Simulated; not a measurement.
## GaAu: before and after

Computed with DFT PBE, scalar-relativistic, plane waves, PAW. All cells share a 420 eV cutoff and Γ-centred k meshes spaced at most 0.3 Å⁻¹ (0.19 for metals, 2π included).

The start was the CuAu (L1_0) type (P4/mmm, No. 123), relaxed within its symmetry. A cell of 8 atoms (4 times the primitive one) was then disturbed at random, relaxed without symmetry and relaxed once more on a fine mesh. For metals, differences of a few meV/atom aren't resolved. Spin–orbit coupling is left out.

Before:

Space group P4/mmm (No. 123). a = 3.170 Å, b = 3.170 Å, c = 3.611 Å, α = 90.00°, β = 90.00°, γ = 90.00°
| atom | site | symmetry | x | y | z |
| --- | --- | --- | --- | --- | --- |
| Ga | 1d | 4/mmm | 0.5000 | 0.5000 | 0.5000 |
| Au | 1a | 4/mmm | 0.0000 | 0.0000 | 0.0000 |

After:

```cif
data_structure
_symmetry_space_group_name_H-M 'C2/m'
_symmetry_Int_Tables_number 12
_cell_length_a 7.4826
_cell_length_b 5.6402
_cell_length_c 3.8628
_cell_angle_alpha 90.000
_cell_angle_beta 109.354
_cell_angle_gamma 90.000
_cell_volume 153.81
loop_
_atom_site_label
_atom_site_type_symbol
_atom_site_symmetry_multiplicity
_atom_site_Wyckoff_symbol
_atom_site_fract_x
_atom_site_fract_y
_atom_site_fract_z
_atom_site_occupancy
Ga1 Ga 4 g 0.50000 0.74838 0.00000 1
Au1 Au 4 i 0.29686 0.00000 0.37228 1
```

Question: Is this a distortion of the same structure or a reconstruction, and what lowers the energy?

Answer: A reconstruction, from P4/mmm (No. 123) to C2/m (No. 12). Ga–Ga bonds form, at 2.80 Å where the closest pair was 3.17 Å apart; each Au has on average 6 Ga contacts in place of 8, shorter on average (2.88 → 2.73 Å); Au–Au bonds form, at 2.87 Å where the closest pair was 3.17 Å apart.

Question: What does it gain?

Answer: 92 meV/atom, with the volume going from 18.14 to 19.23 Å³/atom. Against the elements the energy goes from -0.08 to -0.17 eV/atom.

Cost: 4 runs of about 34 core-minutes in all, on Intel Xeon Processor @ 2.70GHz (shared hosts).